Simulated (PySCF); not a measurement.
One of the candidates below gave these computed data.

All candidates are C4H8O2.

| technique | computed result |
| --- | --- |
| Triplet | lowest triplet excitation (Tamm–Dancoff): 5.45 eV [TDA PBE0/def2-SVPD] |
| Polarisability | 56.7 au [PBE0/def2-SVPD] |
| UV, first state | lowest singlet excitation: 6.01 eV (206 nm, f = 0.001) [TDDFT PBE0/def2-SVPD] |
| Dipole | 1.79 D [PBE0/def2-SVPD] |
| Rotational structure | rotational constants A, B, C: 9.591, 2.163, 1.825 GHz [GFN2-xTB] |
| UV, strongest line | among the 8 lowest singlet transitions: S3 at 8.05 eV (154 nm, f = 0.106) [TDDFT PBE0/def2-SVPD] |

Gas-phase values; electronic properties from PySCF, density fitting. Levels stand in brackets. The structure is a single GFN2-xTB conformer in the gas phase; no vibrational or solvent corrections.

Question: Which candidate is it?
A. `CCO[C@H]1CO1`
B. `CCC(=O)OC`
C. `C=COCOC`

Answer: B. It is `CCC(=O)OC`. Numbering: `[CH3:1][CH2:2][C:3](=[O:4])[O:5][CH3:6]`. Its formula, C4H8O2, gives 1 degree of unsaturation: 0 rings and 1 π bond in the structure found. The optimised geometry has point group Cs and is an asymmetric top.

The others, at the same levels:
- `C=COCOC` fails: its computed lowest singlet excitation is 6.59 eV (188 nm, f = 0.082) (against 6.01 eV), lowest triplet excitation (Tamm–Dancoff) is 4.28 eV (against 5.45 eV) and strongest line among the 8 lowest singlet transitions is S2 at 6.99 eV (177 nm, f = 0.296) (against S3 at 8.05 eV).
- `CCO[C@H]1CO1` fails: its computed lowest singlet excitation is 7.70 eV (161 nm, f = 0.010) (against 6.01 eV), lowest triplet excitation (Tamm–Dancoff) is 7.59 eV (against 5.45 eV) and rotational constant A is 8.249 GHz (against 9.591 GHz).

Each candidate is one conformer, not necessarily the lowest. Dipoles, sizes and rotational constants follow the conformer. The torsions of the flexible species, by atom-mapped SMILES:
- `[CH3:1][CH2:2][C:3](=[O:4])[O:5][CH3:6]`: C1–C2–C3–O4 0°, C2–C3–O5–C6 180°
- `[CH2:1]=[CH:2][O:3][CH2:4][O:5][CH3:6]`: C1–C2–O3–C4 170°, C2–O3–C4–O5 -65°, O3–C4–O5–C6 -66°
- `[CH3:1][CH2:2][O:3][C@H:4]1[CH2:5][O:6]1`: C1–C2–O3–C4 74°, C2–O3–C4–C5 -154°

Time and hardware: 3 timed runs behind this (TDDFT PBE0/def2-SVPD; inputs of 14 atoms) took 24 to 41 s of wall time each, on one thread of Arm Neoverse N1 (where recorded). Some hosts were shared with other jobs, which can slow a run.
